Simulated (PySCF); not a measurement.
# Dipole moment and polarisability of borole

Borole, C₄H₅B.
Geometry (PBE0-D3(BJ)/def2-SVP, Å), atoms numbered from 1 in this order:
```xyz
10
C4H5B angstrom
B     -0.0817    1.2847    0.1124
C     -1.2622    0.2609   -0.1465
C     -0.6863   -0.9541   -0.1891
C      0.8084   -0.8747    0.0133
C      1.2248    0.3924    0.1889
H     -0.1609    2.4844    0.2329
H     -2.3334    0.4279   -0.2710
H     -1.1959   -1.9108   -0.3492
H      1.4377   -1.7716    0.0107
H      2.2673    0.6704    0.3524
```

Level: PBE0/def2-SVPD (PySCF), static field, nuclei fixed, core orbitals frozen in the response. The polarisability tensor in these axes (au):

```
x   61.07 -0.76  2.92
y   -0.76 68.41  2.90
z    2.92  2.90 38.69
```

**Question.** Give the principal values, the mean and the anisotropy Δα = √{½[(α1 − α2)² + (α2 − α3)² + (α1 − α3)²]}.

**Answer.** Principal values 38.03, 61.42 and 68.72 au; mean 56.06 au = 8.31 Å³ = 9.24 × 10⁻⁴⁰ C²·m²/J; Δα = 27.77 au (50 % of the mean).

**Question.** What is the dipole moment, and where does it point?

**Answer.** (0.07, -1.04, -0.09) D, 1.04 D in size, pointing from the negative to the positive side. Measured along this direction, the outermost atoms are H6 at the negative end and H8 and H9 at the positive end.

**Question.** Form Σ f/ω² (atomic units) for the 10 lowest TDDFT singlets, given as eV and f, and set it beside the mean polarisability, which is this sum over all singlets: 2.39, 0.0034; 4.41, 0.0001; 4.42, 0.0010; 5.73, 0.0001; 5.94, 0.0564; 6.44, 0.0000; 6.71, 0.0000; 7.14, 0.0000; 7.26, 0.0454; 7.61, 0.1725.

**Answer.** They add up to 4.51 au, 8.0 % of the 56.06 au; the largest single term is 2.21 au, from the state at 7.61 eV. Terms in order: 0.44, 0.00, 0.04, 0.00, 1.18, 0.00, 0.00, 0.00, 0.64, 2.21 au. Higher excitations give the rest. The strengths listed sum to 0.279.

**Question.** How large is μ²/3kT at 350 K beside α?

**Answer.** In Gaussian units μ²/3kT = 7.52 Å³ against 8.31 Å³, a ratio of 0.91; the Debye molar polarisation (4π/3)N_A(α + μ²/3kT) is 39.9 cm³/mol, leaving out the vibrational part.

**Question.** Molar refractivity from α?

**Answer.** Lorentz–Lorenz: R = (4π/3)N_A α = 2.5225 cm³/(mol·Å³) × 8.31 Å³ = 21.0 cm³/mol, in the limit of long wavelengths.

**Question.** Refractivity n − 1 of an ideal gas of it at 350 K and 1 atm, from the electronic α?

**Answer.** N = p/kT = 2.0968 × 10¹⁹ cm⁻³, so n − 1 = 2π × N × 8.31 × 10⁻²⁴ cm³ = 1094 × 10⁻⁶ at long wavelengths.

Geometry: PBE0-D3(BJ)/def2-SVP; no solvent, vibrations or thermal averaging.

Time and hardware: the TDDFT PBE0/def2-SVPD run behind this (10 atoms in its input) needed 16 s of wall time on one thread (processor not recorded).
